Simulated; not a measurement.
Pyrite SiP2

Calculation: r²SCAN (plane waves, PAW).

Run with plane-wave cutoff 560 eV, 10×10×10 k mesh, Fermi–Dirac smearing 0.05 eV, scalar-relativistic PAW data made under PBE.

Cell: relaxed at this level.

```
Item                  Value
------------------  -------
band gap               none
lattice constant a  5.725 Å
bulk modulus B0     120 GPa
```

Note: the bulk modulus is −V dP/dV from two relaxed cells at ±2 % in volume.

Static lattice: no zero-point or thermal effects.

It cost around 7 core-minutes (rough) of CPU time.

The program is a first-principles code.
